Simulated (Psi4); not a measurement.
# CH5BN (SMILES B[N]C): UCAM-B3LYP/def2-SVPD

Aim: the vertical doublet–quartet gap of CH5BN at UCAM-B3LYP/def2-SVPD, from 2 runs. 

The calculation is run with Psi4 1.11.

1 further run of the same task is left out (set aside as unsound or not needed). Runs told in other sessions of the task aren't counted.

## (1) The system as given

CH5BN has 8 atoms, charge 0, and is taken as a doublet. As SMILES, `B[N]C`. The coordinates come from a PBE0-D4/def2-TZVP relaxation.

Bond lengths: B1–N2 1.332 Å, N2–C3 1.390 Å, B1–H4 1.210 Å, B1–H5 1.203 Å, C3–H6 1.096 Å, C3–H7 1.096 Å, C3–H8 1.102 Å. Angles: B1–N2–C3 164.6°, N2–B1–H4 118.7°, N2–B1–H5 121.1°, N2–C3–H6 112.2°, N2–C3–H7 112.2°, N2–C3–H8 109.0°, H4–B1–H5 120.3°, H6–C3–H7 109.2°, H6–C3–H8 107.0°, H7–C3–H8 107.0°.

## (2) Energy and forces at UCAM-B3LYP/def2-SVPD

run.py

```python
import psi4

psi4.set_memory(2200000000)
psi4.set_num_threads(1)
psi4.core.set_output_file('ch5bn.out', False)

m = psi4.geometry("""
0 2
B     -0.70656860     2.07132881    -1.82358571
N      0.11054898     0.52080852    -0.01644062
C      0.64175099    -1.57962207     1.46793925
H     -1.90446599     1.19487383    -3.56288964
H     -0.27023084     4.30177255    -1.74157160
H     -0.18216960    -1.42674322     3.36106689
H      2.67623014    -1.92411914     1.63518002
H     -0.19086234    -3.26658058     0.57523263
units bohr
symmetry c1
""")

psi4.set_options({
    'reference': 'uks',
    'puream': True,
    'e_convergence': 1e-09,
    'd_convergence': 1e-08,
    'scf_type': 'pk',
    'dft_radial_points': 99,
    'dft_spherical_points': 590,
    'maxiter': 100,
})

result = psi4.gradient('cam-b3lyp/def2-SVPD', molecule=m)
print('gradient / Eh bohr^-1')
print(result.np.round(6))
```

Run with:

```sh
$ python run.py
```

ch5bn.out, shortened:

```text
[...]
  Running in c1 symmetry.
[...]
  Nuclear repulsion =   63.858645296289922
[...]
  Multiplicity = 2
[...]
  Nalpha       = 12
  Nbeta        = 11
[...]
    Number of basis functions: 100
[...]
   @UKS iter   1:  -120.35298530013249   -5.87578e-01   5.38388e-03 DIIS/ADIIS
[...]
   @UKS iter  14:  -120.51624692875474   -5.64171e-12   3.39089e-09 DIIS
[...]
   @S^2 Observed:                7.587190380E-01
[...]
    Orbital Energies [Eh]
    ---------------------
    Alpha Occupied:
       1A    -14.427186     2A    -10.312875     3A     -6.814864
       4A     -0.978952     5A     -0.766875     6A     -0.594540
       7A     -0.546122     8A     -0.530142     9A     -0.484368
      10A     -0.440121    11A     -0.351797    12A     -0.313756
    Alpha Virtual:
      13A      0.042559    14A      0.055278    15A      0.076273
      16A      0.120516    17A      0.125558    18A      0.140339
      19A      0.149044    20A      0.155076    21A      0.166114
      22A      0.180068    23A      0.196304    24A      0.213806
      25A      0.219735    26A      0.231032    27A      0.284147
[...]
  @UKS Final Energy:  -120.51624692875474
   => Energetics <=
    Nuclear Repulsion Energy =             63.8586452962899216
    One-Electron Energy =                -287.2498214479054468
    Two-Electron Energy =                 115.9154283289918226
    DFT Exchange-Correlation Energy =     -13.0404991061310369
    Empirical Dispersion Energy =           0.0000000000000000
    VV10 Nonlocal Energy =                  0.0000000000000000
    Total Energy =                       -120.5162469287547395
  UHF NO Occupations:
  HONO-2 :   10  A 1.9985918
  HONO-1 :   11  A 1.9984814
[...]
 Multipole Moments:
 ------------------------------------------------------------------------------------
     Multipole            Electronic (a.u.)      Nuclear  (a.u.)        Total (a.u.)
 ------------------------------------------------------------------------------------
 L = 1.  Multiply by 2.5417464519 to convert [e a0] to [Debye]
 Dipole X            :         -0.1710737            0.3450458            0.1739721
 Dipole Y            :          1.4289457           -2.0721516           -0.6432058
 Dipole Z            :         -0.6930841            1.1664878            0.4734037
 Magnitude           :                                                    0.8173684
[...]
  -Total Gradient:
     Atom            X                  Y                   Z
    ------   -----------------  -----------------  -----------------
       1       -0.000393322211     0.000226310623    -0.000736265029
       2        0.000982325758    -0.002670863757     0.002452154654
       3       -0.000668941170     0.001116958928    -0.001510320831
       4        0.001292199889     0.000699496731     0.001945344906
       5       -0.000372580318    -0.002762843673     0.000175381370
       6        0.001615348492    -0.000227078532    -0.003653956324
       7       -0.003953387326     0.000723884381    -0.000310874884
       8        0.001498323100     0.002892543646     0.001638950457
[...]
```

The script printed:

```text
gradient / Eh bohr^-1
[[-0.000393  0.000226 -0.000736]
 [ 0.000982 -0.002671  0.002452]
 [-0.000669  0.001117 -0.00151 ]
 [ 0.001292  0.000699  0.001945]
 [-0.000373 -0.002763  0.000175]
 [ 0.001615 -0.000227 -0.003654]
 [-0.003953  0.000724 -0.000311]
 [ 0.001498  0.002893  0.001639]]
```

It took 36 s on 1 thread of Intel Xeon 6975P-C (Granite Rapids), shared host; peak memory 1.1 GiB.

## (3) The quartet, same level

calc.dat

```
memory 2.2 GB

molecule m {
  0 4
  B     -0.373900     1.096100    -0.965000
  N      0.058500     0.275600    -0.008700
  C      0.339600    -0.835900     0.776800
  H     -1.007800     0.632300    -1.885400
  H     -0.143000     2.276400    -0.921600
  H     -0.096400    -0.755000     1.778600
  H      1.416200    -1.018200     0.865300
  H     -0.101000    -1.728600     0.304400
  symmetry c1
}

set {
  reference            uks
  puream               true
  e_convergence        1e-09
  d_convergence        1e-08
  scf_type             pk
  dft_radial_points    99
  dft_spherical_points 590
  maxiter              100
}

e_tot, wfn = gradient("cam-b3lyp/def2-SVPD", return_wfn=True)
```

Run with:

```sh
$ psi4 calc.dat calc.out -n 1
```

calc.out, shortened:

```text
[...]
  Running in c1 symmetry.
[...]
  Nuclear repulsion =   63.858645311702894
[...]
  Multiplicity = 4
[...]
  Nalpha       = 13
  Nbeta        = 10
[...]
    Number of basis functions: 100
[...]
   @UKS iter   1:  -120.15822827810379   -3.92821e-01   4.65151e-03 DIIS/ADIIS
[...]
   @UKS iter  13:  -120.31487530235991   -2.80664e-11   8.38632e-09 DIIS
[...]
   @S^2 Observed:                3.762399669E+00
[...]
  @UKS Final Energy:  -120.31487530235991
   => Energetics <=
    Nuclear Repulsion Energy =             63.8586453117028938
    One-Electron Energy =                -286.3846582961817830
    Two-Electron Energy =                 115.2368573388479973
    DFT Exchange-Correlation Energy =     -13.0257196567290272
    Empirical Dispersion Energy =           0.0000000000000000
    VV10 Nonlocal Energy =                  0.0000000000000000
    Total Energy =                       -120.3148753023599085
  UHF NO Occupations:
  HONO-2 :   11  A 1.0000000
  HONO-1 :   12  A 1.0000000
[...]
 Multipole Moments:
 ------------------------------------------------------------------------------------
     Multipole            Electronic (a.u.)      Nuclear  (a.u.)        Total (a.u.)
 ------------------------------------------------------------------------------------
 L = 1.  Multiply by 2.5417464519 to convert [e a0] to [Debye]
 Dipole X            :          0.1955333            0.3450458            0.5405791
 Dipole Y            :          0.6309468           -2.0721516           -1.4412047
 Dipole Z            :          0.1488139            1.1664878            1.3153018
 Magnitude           :                                                    2.0246766
[...]
  -Total Gradient:
     Atom            X                  Y                   Z
    ------   -----------------  -----------------  -----------------
       1        0.044760064335    -0.088669450383     0.100168611763
       2       -0.052619081684     0.102282157044    -0.117186080869
       3        0.012608160127    -0.004768035835     0.022139716051
       4        0.002213321774     0.000042475173     0.003662111426
       5        0.000544082028    -0.003658305386     0.001968016140
       6        0.000890475458    -0.004754283960    -0.008730583410
       7       -0.009208556798    -0.002995595593    -0.002661034471
       8        0.000811571694     0.002519577977     0.000639726037
[...]
```

Wall time 34 s (1 thread of Intel Xeon 6975P-C (Granite Rapids), shared host); peak memory 1.1 GiB.

## (4) Outcome

Level: UCAM-B3LYP/def2-SVPD.

```
                                        quantity          value
                           doublet: total energy  -120.51625 Eh
                          doublet: dipole moment         2.08 D
     doublet: HOMO energy (highest over α and β)       -8.54 eV
      doublet: LUMO energy (lowest over α and β)       -1.57 eV
                                   doublet: ⟨S²⟩          0.759
               doublet: largest force on an atom     0.207 eV/Å
                           quartet: total energy  -120.31488 Eh
                          quartet: dipole moment         5.15 D
     quartet: HOMO energy (highest over α and β)       -3.63 eV
                                   quartet: ⟨S²⟩          3.762
               quartet: largest force on an atom     8.444 eV/Å
vertical energy of the quartet above the doublet       5.480 eV
```

What this shows: At this shape the quartet lies 5.48 eV (126 kcal/mol) above the doublet.
